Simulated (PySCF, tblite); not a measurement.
# C3H6: protonation

What do calculations give for the protonation of C3H6 (`C=CC`)?

Programs: tblite 0.8.0 and PySCF 2.14.0, with routines of our own; each step states its level. All values are computed. Atoms count from 0.

### Step 1. The starting structure

9 atoms, charge 0, multiplicity 1; geometry from: start built from the parent or by distance geometry.

### Step 2. Relaxing the molecule with GFN2-xTB

The job: settings as JSON, then the geometry in Å.

```
{"job": {"kind": "relax", "xc": "GFN2-xTB", "basis": "xTB"}, "charge": 0, "multiplicity": 1}
C      1.338600     0.105900    -0.278400
C      0.269300    -0.125700     0.457500
C     -1.111300     0.008700     0.024300
H      1.288200     0.463700    -1.323800
H      2.309500    -0.034500     0.173600
H      0.417000    -0.473700     1.503300
H     -1.679900     0.836200     0.548700
H     -1.161600     0.154800    -1.075700
H     -1.642600    -0.923400     0.347300
```

Launch:

```
$ OMP_NUM_THREADS=1 python redox_run.py task.json out
```

The driver reads the jobs from task.json and runs them one after another.

Log:

```text
step      E/eV     max force
  0    -256.79198    1.912
  1    -256.87630    0.541
  2    -256.89539    0.377
  3    -256.91204    0.344
  4    -256.91737    0.312
  5    -256.92257    0.209
  6    -256.92669    0.182
  7    -256.92855    0.105
  8    -256.92946    0.081
  9    -256.93037    0.119
 10    -256.93124    0.119
 11    -256.93196    0.070
 12    -256.93246    0.063
 13    -256.93288    0.073
 14    -256.93332    0.083
 15    -256.93366    0.050
 16    -256.93386    0.042
 17    -256.93402    0.041
 18    -256.93417    0.051
 19    -256.93430    0.035
 20    -256.93439    0.024
 21    -256.93445    0.021
 22    -256.93452    0.035
 23    -256.93461    0.038
 24    -256.93470    0.028
 25    -256.93478    0.031
 26    -256.93486    0.035
 27    -256.93501    0.052
 28    -256.93526    0.069
 29    -256.93558    0.066
 30    -256.93584    0.046
 31    -256.93603    0.036
 32    -256.93617    0.038
 33    -256.93629    0.041
 34    -256.93639    0.036
 35    -256.93647    0.028
 36    -256.93656    0.034
 37    -256.93669    0.041
 38    -256.93684    0.040
 39    -256.93695    0.028
 40    -256.93700    0.027
 41    -256.93704    0.025
 42    -256.93708    0.022
 43    -256.93711    0.017
 44    -256.93712    0.007
```

Along the way: (not every step is listed)

```csv
step,energy from step 0 (eV),largest force (eV/Å)
0,0.0000,1.9120
1,-0.0843,0.5414
2,-0.1034,0.3765
3,-0.1201,0.3440
4,-0.1254,0.3117
5,-0.1306,0.2095
6,-0.1347,0.1823
7,-0.1366,0.1047
8,-0.1375,0.0807
11,-0.1400,0.0705
14,-0.1413,0.0830
17,-0.1420,0.0406
20,-0.1424,0.0244
23,-0.1426,0.0383
26,-0.1429,0.0354
29,-0.1436,0.0665
32,-0.1442,0.0375
35,-0.1445,0.0280
38,-0.1449,0.0399
39,-0.1450,0.0281
40,-0.1450,0.0269
41,-0.1451,0.0252
42,-0.1451,0.0221
43,-0.1451,0.0171
44,-0.1451,0.0075
```

Distances of close pairs at the start and the end, largest changes first:

```csv
bond,before (Å),after (Å),change (Å)
C2–H6,1.133,1.090,-0.043
C1–C2,1.453,1.492,+0.039
C2–H8,1.120,1.090,-0.030
C1–H5,1.112,1.083,-0.029
C0–H3,1.106,1.078,-0.028
C2–H7,1.111,1.087,-0.024
C0–H4,1.080,1.077,-0.003
C0–C1,1.319,1.319,+0.001
```

The end geometry stands in the next job.

### Step 3. Vibrational analysis with GFN2-xTB

The job: settings as JSON, then the geometry in Å.

```
{"job": {"kind": "ir", "xc": "GFN2-xTB", "basis": "xTB"}, "charge": 0, "multiplicity": 1}
C      1.343552     0.085291    -0.263969
C      0.284515    -0.109328     0.498289
C     -1.127830    -0.002966     0.029663
H      1.250139     0.341593    -1.306944
H      2.346885    -0.002176     0.116590
H      0.405439    -0.366621     1.543245
H     -1.656766     0.760125     0.600496
H     -1.171587     0.254598    -1.025771
H     -1.647223    -0.948530     0.185280
```

Log:

```text
mode    cm-1     km/mol
  1     167.4      0.63
  2     425.1      0.72
  3     581.2      3.01
  4     893.5     15.90
  5     934.3      0.50
  6     977.8     12.55
  7    1015.5     15.86
  8    1050.0      0.30
  9    1170.2      4.88
 10    1290.9      2.51
 11    1396.3      1.17
 12    1420.6      7.64
 13    1478.1      4.62
 14    1486.2      5.50
 15    1726.8     17.87
 16    2997.3     31.62
 17    3011.8     28.83
 18    3038.5      3.31
 19    3052.9     69.03
 20    3097.3     28.38
 21    3124.9     60.70
ZPE 205.378  H(298)-E 218.799  G(298)-E 139.416 kJ/mol  S 266.25 J/(mol K)
```

The strongest bands and the atoms that carry them (share of the mass-weighted mode):

```csv
cm⁻¹,km/mol,atoms
894,15.9,"H4 52 %, C0 22 %, H3 13 %"
1016,15.9,"H5 36 %, H3 32 %"
1727,17.9,"C1 51 %, C0 40 %"
2997,31.6,"H8 47 %, H6 44 %"
3012,28.8,"H6 49 %, H8 46 %"
3053,69.0,"H5 72 %, H7 19 %"
3097,28.4,"H3 71 %, H4 24 %"
3125,60.7,"H4 68 %, H3 21 %"
```

### Step 4. Relaxing the molecule at PBE0-D3(BJ)/def2-SVP

Settings changed since step 3:

```diff
@@ -1,2 +1,2 @@
-{"job": {"kind": "ir", "xc": "GFN2-xTB", "basis": "xTB"}, "charge": 0, "multiplicity": 1}
+{"job": {"xc": "PBE0", "basis": "def2-SVP", "d3": "d3bj", "grid": 1, "kind": "geom"}, "charge": 0, "multiplicity": 1}
 C      1.343552     0.085291    -0.263969
```

Log:

```text
step   0  E = -117.67191536  max force = 0.015734
step   1  E = -117.67318542  max force = 0.002418
step   2  E = -117.67319635  max force = 0.000169
optimisation converged
```

Wall time 3.1 s (1 thread of Arm Neoverse V2, shared host).

Along the way:

```csv
step,energy from step 0 (eV),largest force component (eV/Å)
0,0.0000,0.8091
1,-0.0346,0.1243
2,-0.0349,0.0087
```

Close pairs (by a distance rule), those that changed most:

```csv
bond,before (Å),after (Å),change (Å)
C0–H3,1.078,1.095,+0.017
C0–H4,1.077,1.093,+0.017
C1–H5,1.083,1.098,+0.015
C0–C1,1.319,1.334,+0.015
C2–H6,1.090,1.103,+0.013
C2–H8,1.090,1.103,+0.013
C2–H7,1.087,1.100,+0.013
C1–C2,1.492,1.493,+0.001
```

The next job starts from the end point, and lists it.

```csv
at the end point,value
point group (found at 0.08 Å tolerance),Cs
"rotational constants (GHz, main isotopes)","46.715, 9.278, 8.132"
dipole moment (D),0.42
```

### Step 5. Harmonic vibrations (C3H6): PBE0-D3(BJ)/def2-SVP

The job: settings as JSON, then the geometry in Å.

```
{"job": {"xc": "PBE0", "basis": "def2-SVP", "d3": "d3bj", "grid": 2, "kind": "hessian"}, "charge": 0, "multiplicity": 1}
C      1.359450     0.089744    -0.267950
C      0.282224    -0.107817     0.493339
C     -1.133897    -0.006241     0.032615
H      1.269466     0.350766    -1.327903
H      2.370790    -0.001792     0.137199
H      0.428590    -0.367665     1.549922
H     -1.684220     0.758100     0.606771
H     -1.197152     0.254715    -1.034220
H     -1.670809    -0.957404     0.186478
```

Log:

```text
coarse grid: 6984 points
cycle   1  E = -117.6313590845  dE =  6.235e-02  |g| = 2.847e-01  |ddm| = 2.794e+00
cycle   2  E = -117.6322092100  dE = -8.501e-04  |g| = 2.875e-01  |ddm| = 5.884e-01
cycle   3  E = -117.6551840141  dE = -2.297e-02  |g| = 1.170e-02  |ddm| = 2.915e-01
cycle   4  E = -117.6551848695  dE = -8.554e-07  |g| = 1.181e-02  |ddm| = 2.194e-02
cycle   5  E = -117.6552200864  dE = -3.522e-05  |g| = 3.143e-03  |ddm| = 1.273e-02
cycle   6  E = -117.6552225883  dE = -2.502e-06  |g| = 2.820e-04  |ddm| = 2.815e-03
final grid: 65856 points
cycle   7  E = -117.6731959591  dE = -1.307e-05  |g| = 5.458e-03  |ddm| = 1.620e-02
cycle   8  E = -117.6731951204  dE =  8.387e-07  |g| = 5.786e-03  |ddm| = 1.063e-02
cycle   9  E = -117.6732042426  dE = -9.122e-06  |g| = 5.590e-04  |ddm| = 5.609e-03
cycle  10  E = -117.6732043229  dE = -8.025e-08  |g| = 1.140e-04  |ddm| = 5.637e-04
cycle  11  E = -117.6732043262  dE = -3.362e-09  |g| = 1.864e-05  |ddm| = 1.185e-04
cycle  12  E = -117.6732043263  dE = -8.160e-11  |g| = 6.736e-06  |ddm| = 2.478e-05
converged SCF energy = -117.6732043263

mode    cm-1
  1     207.8
  2     423.5
  3     590.7
  4     932.5
  5     940.1
  6     945.5
  7    1026.5
  8    1059.3
  9    1184.1
 10    1309.9
 11    1381.7
 12    1426.0
 13    1449.0
 14    1461.6
 15    1748.4
 16    3043.3
 17    3120.4
 18    3148.5
 19    3155.2
 20    3167.9
 21    3257.7
ZPE 209.226  H(298)-E 222.449  G(298)-E 143.524 kJ/mol  S 264.72 J/(mol K)
```

It took 34 s on 1 thread of Arm Neoverse V2, shared host; peak memory 1.1 GiB.

Zero-point energy 209.23 kJ/mol (xTB gave 205.38).

### Step 6. Single point (C₃H₆): wB97X-D3(BJ)/def2-TZVP

Geometry: PBE0-D3(BJ)/def2-SVP.

Settings changed since step 5:

```diff
@@ -1,2 +1,2 @@
-{"job": {"xc": "PBE0", "basis": "def2-SVP", "d3": "d3bj", "grid": 2, "kind": "hessian"}, "charge": 0, "multiplicity": 1}
+{"job": {"kind": "sp", "xc": "wB97X", "basis": "def2-TZVP", "d3": "d3bj", "grid": 2}, "charge": 0, "multiplicity": 1}
 C      1.359450     0.089744    -0.267950
```

Log:

```text
coarse grid: 6984 points
cycle   1  E = -118.0129649101  dE =  1.783e-01  |g| = 1.904e-01  |ddm| = 1.962e+00
cycle   2  E = -118.0218926370  dE = -8.928e-03  |g| = 9.651e-02  |ddm| = 2.125e-01
cycle   3  E = -118.0240604485  dE = -2.168e-03  |g| = 2.569e-02  |ddm| = 7.952e-02
cycle   4  E = -118.0242435802  dE = -1.831e-04  |g| = 9.186e-03  |ddm| = 3.049e-02
cycle   5  E = -118.0242639932  dE = -2.041e-05  |g| = 1.959e-03  |ddm| = 7.247e-03
cycle   6  E = -118.0242654637  dE = -1.471e-06  |g| = 3.306e-04  |ddm| = 3.387e-03
final grid: 65856 points
cycle   7  E = -118.0142001149  dE = -2.505e-05  |g| = 2.050e-03  |ddm| = 2.466e-02
cycle   8  E = -118.0142008348  dE = -7.200e-07  |g| = 1.220e-03  |ddm| = 2.937e-03
cycle   9  E = -118.0142011765  dE = -3.416e-07  |g| = 1.748e-04  |ddm| = 7.768e-04
cycle  10  E = -118.0142011843  dE = -7.835e-09  |g| = 9.830e-05  |ddm| = 2.710e-04
converged SCF energy = -118.0142011843
```

Wall time 2 s (1 thread of Arm Neoverse V2, shared host); peak memory 0.54 GiB.

### Step 7. Relaxing the molecule with GFN2-xTB

This step treats C₃H₇+, `C[CH+]C`.

The job: settings as JSON, then the geometry in Å.

```
{"job": {"kind": "relax", "xc": "GFN2-xTB", "basis": "xTB"}, "charge": 1, "multiplicity": 1}
C      1.375700     0.083600    -0.273200
C      0.271500    -0.099200     0.470300
C     -1.116400    -0.013900     0.035800
H      1.267000     0.365400    -1.348500
H      2.367600    -0.005600     0.148500
H      0.417600    -0.369400     1.541100
H     -1.683800     0.763900     0.595800
H     -1.185700     0.263700    -1.029200
H     -1.661800    -0.964200     0.185200
H      1.202400     1.101000     0.009000
```

Log:

```text
step      E/eV     max force
  0    -257.35331    4.128
  1    -257.58913    2.371
  2    -257.72452    1.616
  3    -257.93606    0.976
  4    -257.97281    0.732
  5    -258.02478    0.550
  6    -258.03639    0.551
  7    -258.06458    0.505
  8    -258.08217    0.425
  9    -258.10308    0.524
 10    -258.11919    0.466
 11    -258.12947    0.238
 12    -258.13256    0.118
 13    -258.13353    0.079
 14    -258.13421    0.093
 15    -258.13495    0.095
 16    -258.13572    0.074
 17    -258.13652    0.088
 18    -258.13740    0.086
 19    -258.13834    0.092
 20    -258.13936    0.117
 21    -258.14057    0.130
 22    -258.14207    0.125
 23    -258.14397    0.141
 24    -258.14613    0.124
 25    -258.14832    0.121
 26    -258.15039    0.135
 27    -258.15231    0.124
 28    -258.15410    0.109
 29    -258.15603    0.121
 30    -258.15811    0.136
 31    -258.15992    0.134
 32    -258.16122    0.128
 33    -258.16216    0.129
 34    -258.16307    0.079
 35    -258.16394    0.058
 36    -258.16439    0.066
 37    -258.16495    0.054
 38    -258.16537    0.058
 39    -258.16571    0.048
 40    -258.16592    0.033
 41    -258.16603    0.030
 42    -258.16612    0.027
 43    -258.16623    0.037
 44    -258.16637    0.031
 45    -258.16649    0.031
 46    -258.16656    0.030
 47    -258.16663    0.029
 48    -258.16674    0.031
 49    -258.16690    0.034
 50    -258.16705    0.031
 51    -258.16715    0.022
 52    -258.16721    0.020
 53    -258.16729    0.026
 54    -258.16746    0.038
 55    -258.16778    0.054
 56    -258.16822    0.055
 57    -258.16861    0.062
 58    -258.16898    0.075
 59    -258.16944    0.083
 60    -258.16999    0.087
 61    -258.17041    0.084
 62    -258.17088    0.048
 63    -258.17109    0.059
 64    -258.17121    0.022
 65    -258.17126    0.024
 66    -258.17133    0.017
 67    -258.17135    0.010
```

Step by step: (not every step is listed)

```csv
step,energy from step 0 (eV),largest force (eV/Å)
0,0.0000,4.1276
1,-0.2358,2.3706
2,-0.3712,1.6162
3,-0.5827,0.9762
4,-0.6195,0.7320
5,-0.6715,0.5502
6,-0.6831,0.5508
7,-0.7113,0.5054
8,-0.7289,0.4254
13,-0.7802,0.0787
18,-0.7841,0.0859
23,-0.7907,0.1407
28,-0.8008,0.1092
33,-0.8088,0.1289
38,-0.8121,0.0580
43,-0.8129,0.0369
48,-0.8134,0.0310
53,-0.8140,0.0256
58,-0.8157,0.0754
62,-0.8176,0.0481
63,-0.8178,0.0590
64,-0.8179,0.0219
65,-0.8179,0.0235
66,-0.8180,0.0173
67,-0.8180,0.0095
```

Close pairs (by a distance rule), those that changed most:

```csv
bond,before (Å),after (Å),change (Å)
C0–C1,1.344,1.423,+0.080
C1–C2,1.457,1.424,-0.033
C0–H9,1.070,1.101,+0.031
C0–H3,1.117,1.088,-0.029
C1–H5,1.114,1.089,-0.025
C0–H4,1.082,1.101,+0.020
C2–H7,1.103,1.088,-0.015
C2–H6,1.114,1.101,-0.013
```

The end geometry stands in the next job.

### Step 8. Vibrational analysis with GFN2-xTB

The job: settings as JSON, then the geometry in Å.

```
{"job": {"kind": "ir", "xc": "GFN2-xTB", "basis": "xTB"}, "charge": 1, "multiplicity": 1}
C      1.343028     0.366035    -0.255707
C      0.186146     0.038778     0.506387
C     -1.134362    -0.090263    -0.009332
H      1.160204     0.518483    -1.317068
H      2.120500    -0.396620    -0.093560
H      0.320955    -0.126594     1.573953
H     -1.815947     0.564611     0.555361
H     -1.224596     0.083008    -1.079242
H     -1.542776    -1.074629     0.266346
H      1.840808     1.242556     0.187734
```

Log:

```text
mode    cm-1     km/mol
  1     121.5      0.07
  2     186.1     77.42
  3     421.2      6.79
  4     669.9      0.00
  5     763.7      9.64
  6     927.8     20.48
  7     949.3     22.02
  8     965.5     53.70
  9    1190.6    960.71
 10    1211.8     14.50
 11    1237.2     20.59
 12    1256.3      0.98
 13    1300.1      0.00
 14    1309.7      7.53
 15    1331.0     73.14
 16    1420.6     55.70
 17    1501.0    142.11
 18    2855.3     40.66
 19    2858.0     86.57
 20    2915.9    181.20
 21    2922.7      5.02
 22    3000.7      0.42
 23    3054.8      4.36
 24    3060.5      2.00
ZPE 223.889  H(298)-E 239.112  G(298)-E 157.525 kJ/mol  S 273.65 J/(mol K)
```

The strongest bands and the atoms that carry them (share of the mass-weighted mode):

```csv
cm⁻¹,km/mol,atoms
186,77.4,"H9 20 %, H4 20 %, H8 18 %, H6 18 %"
966,53.7,"C1 35 %, H5 14 %"
1191,960.7,"H6 18 %, H8 18 %, H4 18 %, H9 18 %"
1331,73.1,"H7 29 %, H3 29 %"
1421,55.7,"H3 21 %, H7 21 %, H4 10 %"
1501,142.1,"C1 37 %, C0 13 %, C2 13 %"
2858,86.6,"H6 46 %, H8 43 %"
2916,181.2,"H4 32 %, H9 30 %, H8 17 %, H6 16 %"
```

### Step 9. Optimising the geometry at PBE0-D3(BJ)/def2-SVP

This step treats C₃H₇+, `C[CH+]C`.

Settings changed since step 8:

```diff
@@ -1,2 +1,2 @@
-{"job": {"kind": "ir", "xc": "GFN2-xTB", "basis": "xTB"}, "charge": 1, "multiplicity": 1}
+{"job": {"xc": "PBE0", "basis": "def2-SVP", "d3": "d3bj", "grid": 1, "kind": "geom"}, "charge": 1, "multiplicity": 1}
 C      1.343028     0.366035    -0.255707
```

Log:

```text
step   0  E = -117.97193637  max force = 0.009758
step   1  E = -117.97311247  max force = 0.001205
step   2  E = -117.97312755  max force = 0.000138
step   3  E = -117.97312925  max force = 0.000097
optimisation converged
```

Run time: 4.6 s. Hardware: 1 thread of Arm Neoverse V2, shared host.

Relaxation path:

```csv
step,energy from step 0 (eV),largest force component (eV/Å)
0,0.0000,0.5018
1,-0.0320,0.0620
2,-0.0324,0.0071
3,-0.0325,0.0050
```

Distances of close pairs at the start and the end, largest changes first:

```csv
bond,before (Å),after (Å),change (Å)
C1–H5,1.089,1.103,+0.014
C2–H8,1.101,1.114,+0.013
C0–H9,1.101,1.114,+0.013
C2–H6,1.101,1.114,+0.013
C0–H4,1.101,1.114,+0.013
C0–C1,1.423,1.432,+0.009
C1–C2,1.424,1.432,+0.009
C2–H7,1.088,1.096,+0.008
```

The end geometry stands in the next job.

```csv
at the end point,value
point group (found at 0.08 Å tolerance),C2v
"rotational constants (GHz, main isotopes)","41.509, 8.471, 7.660"
```

### Step 10. Harmonic vibrations (C₃H₇+): PBE0-D3(BJ)/def2-SVP

The job: settings as JSON, then the geometry in Å.

```
{"job": {"xc": "PBE0", "basis": "def2-SVP", "d3": "d3bj", "grid": 2, "kind": "hessian"}, "charge": 1, "multiplicity": 1}
C      1.359767     0.360330    -0.268496
C      0.180334     0.042384     0.479302
C     -1.153695    -0.080263    -0.027392
H      1.220562     0.520692    -1.343420
H      2.121686    -0.423534    -0.055514
H      0.313556    -0.125365     1.561210
H     -1.811467     0.580652     0.581865
H     -1.279021     0.090111    -1.102475
H     -1.540819    -1.077104     0.285678
H      1.841953     1.235586     0.224780
```

Log:

```text
coarse grid: 7600 points
cycle   1  E = -117.9318775464  dE =  3.669e-01  |g| = 3.010e-01  |ddm| = 2.854e+00
cycle   2  E = -117.9211190192  dE =  1.076e-02  |g| = 3.707e-01  |ddm| = 6.463e-01
cycle   3  E = -117.9559378933  dE = -3.482e-02  |g| = 2.594e-02  |ddm| = 3.122e-01
cycle   4  E = -117.9560877451  dE = -1.499e-04  |g| = 1.209e-02  |ddm| = 3.570e-02
cycle   5  E = -117.9561270854  dE = -3.934e-05  |g| = 1.376e-03  |ddm| = 1.187e-02
cycle   6  E = -117.9561276133  dE = -5.279e-07  |g| = 2.810e-04  |ddm| = 1.816e-03
final grid: 71232 points
cycle   7  E = -117.9731167925  dE = -1.437e-05  |g| = 5.148e-03  |ddm| = 1.535e-02
cycle   8  E = -117.9731170273  dE = -2.348e-07  |g| = 5.125e-03  |ddm| = 8.912e-03
cycle   9  E = -117.9731240757  dE = -7.048e-06  |g| = 2.275e-04  |ddm| = 4.434e-03
cycle  10  E = -117.9731240875  dE = -1.179e-08  |g| = 9.460e-05  |ddm| = 2.793e-04
cycle  11  E = -117.9731240897  dE = -2.236e-09  |g| = 1.630e-05  |ddm| = 8.973e-05
cycle  12  E = -117.9731240898  dE = -7.179e-11  |g| = 1.854e-06  |ddm| = 2.006e-05
converged SCF energy = -117.9731240898

mode    cm-1
  1    -135.5
  2      62.1
  3     422.5
  4     621.8
  5     840.7
  6     891.4
  7     892.1
  8    1113.2
  9    1179.1
 10    1207.9
 11    1244.4
 12    1297.5
 13    1347.2
 14    1351.8
 15    1396.8
 16    1444.8
 17    1570.1
 18    2973.8
 19    2988.6
 20    3020.3
 21    3020.6
 22    3156.2
 23    3216.8
 24    3219.5
ZPE 230.967  H(298)-E 246.694  G(298)-E 163.765 kJ/mol  S 278.14 J/(mol K)
```

Run time: 46 s. Hardware: 1 thread of Arm Neoverse V2, shared host; peak memory 1.2 GiB.

Zero-point energy 230.97 kJ/mol (xTB gave 223.89). The log holds an imaginary mode, so this geometry is no minimum and the value is not that of one.

### Step 11. Optimising the geometry at PBE0-D3(BJ)/def2-SVP

This step treats C3H7+, `C[CH+]C`.

The job: settings as JSON, then the geometry in Å.

```
{"job": {"xc": "PBE0", "basis": "def2-SVP", "d3": "d3bj", "grid": 1, "kind": "geom"}, "charge": 1, "multiplicity": 1}
C      1.363270     0.337733    -0.272357
C      0.180380     0.042392     0.479531
C     -1.157138    -0.057679    -0.023456
H      1.235121     0.427729    -1.359257
H      2.205825    -0.336063     0.028960
H      0.313556    -0.125357     1.561445
H     -1.877029     0.468973     0.654447
H     -1.293368     0.183068    -1.086147
H     -1.447319    -1.132014     0.182037
H      1.728402     1.314765     0.167014
```

Log:

```text
step   0  E = -117.97293750  max force = 0.006480
step   1  E = -117.96943917  max force = 0.027801
step   2  E = -117.97292761  max force = 0.004978
step   3  E = -117.97284638  max force = 0.006750
step   4  E = -117.97312430  max force = 0.001795
step   5  E = -117.97314518  max force = 0.000233
step   6  E = -117.97314659  max force = 0.000168
optimisation converged
```

It took 8.1 s on 1 thread of Arm Neoverse V2, shared host; peak memory 0.42 GiB.

Step by step: (the energy doesn't fall at every step)

```csv
step,energy from step 0 (eV),largest force component (eV/Å)
0,0.0000,0.3332
1,0.0952,1.4296
2,0.0003,0.2560
3,0.0025,0.3471
4,-0.0051,0.0923
5,-0.0057,0.0120
6,-0.0057,0.0086
```

Distances of close pairs at the start and the end, largest changes first:

```csv
bond,before (Å),after (Å),change (Å)
C2–H8,1.132,1.115,-0.017
C0–H9,1.132,1.115,-0.016
C0–H4,1.120,1.113,-0.007
C2–H6,1.120,1.113,-0.007
C0–H3,1.098,1.096,-0.002
C2–H7,1.098,1.096,-0.002
C1–C2,1.432,1.432,-0.000
C0–C1,1.432,1.432,-0.000
```

The final coordinates are the input of the step that follows.

```csv
at the end point,value
point group (found at 0.08 Å tolerance),C2
"rotational constants (GHz, main isotopes)","41.507, 8.472, 7.662"
```

### Step 12. Harmonic vibrations (C₃H₇+): PBE0-D3(BJ)/def2-SVP

The job: settings as JSON, then the geometry in Å.

```
{"job": {"xc": "PBE0", "basis": "def2-SVP", "d3": "d3bj", "grid": 2, "kind": "hessian"}, "charge": 1, "multiplicity": 1}
C      1.375260     0.188539    -0.295263
C      0.179508     0.042138     0.479327
C     -1.168956     0.090972    -0.000716
H      1.237083     0.335073    -1.372289
H      2.050568    -0.665588    -0.066181
H      0.311290    -0.125017     1.561585
H     -1.735733     0.820278     0.620108
H     -1.292287     0.272664    -1.074168
H     -1.662143    -0.857251     0.317276
H      1.956908     1.022717     0.162791
```

Log:

```text
coarse grid: 7600 points
cycle   1  E = -117.9322058895  dE =  3.673e-01  |g| = 3.011e-01  |ddm| = 2.855e+00
cycle   2  E = -117.9214722012  dE =  1.073e-02  |g| = 3.707e-01  |ddm| = 6.465e-01
cycle   3  E = -117.9562838683  dE = -3.481e-02  |g| = 2.595e-02  |ddm| = 3.122e-01
cycle   4  E = -117.9564340173  dE = -1.501e-04  |g| = 1.207e-02  |ddm| = 3.567e-02
cycle   5  E = -117.9564732215  dE = -3.920e-05  |g| = 1.385e-03  |ddm| = 1.185e-02
cycle   6  E = -117.9564737562  dE = -5.347e-07  |g| = 2.797e-04  |ddm| = 1.818e-03
final grid: 71232 points
cycle   7  E = -117.9731187172  dE = -1.472e-05  |g| = 5.100e-03  |ddm| = 1.551e-02
cycle   8  E = -117.9731189244  dE = -2.073e-07  |g| = 5.071e-03  |ddm| = 8.767e-03
cycle   9  E = -117.9731258182  dE = -6.894e-06  |g| = 2.123e-04  |ddm| = 4.385e-03
cycle  10  E = -117.9731258281  dE = -9.859e-09  |g| = 9.291e-05  |ddm| = 2.634e-04
cycle  11  E = -117.9731258303  dE = -2.181e-09  |g| = 1.615e-05  |ddm| = 8.798e-05
cycle  12  E = -117.9731258303  dE = -7.083e-11  |g| = 1.648e-06  |ddm| = 2.008e-05
converged SCF energy = -117.9731258303

mode    cm-1
  1    -135.4
  2      61.5
  3     422.3
  4     621.0
  5     836.4
  6     891.9
  7     895.2
  8    1112.7
  9    1179.2
 10    1208.6
 11    1244.7
 12    1297.5
 13    1346.9
 14    1351.5
 15    1397.2
 16    1445.1
 17    1570.2
 18    2972.1
 19    2986.3
 20    3022.9
 21    3023.9
 22    3155.5
 23    3216.9
 24    3219.5
ZPE 230.965  H(298)-E 246.698  G(298)-E 163.757 kJ/mol  S 278.18 J/(mol K)
```

Run time: 47 s. Hardware: 1 thread of Arm Neoverse V2, shared host; peak memory 1.2 GiB.

Zero-point energy 230.97 kJ/mol (xTB gave 223.89). The log holds an imaginary mode, so this geometry is no minimum and the value is not that of one.

(Continued in part 2 of 2.)
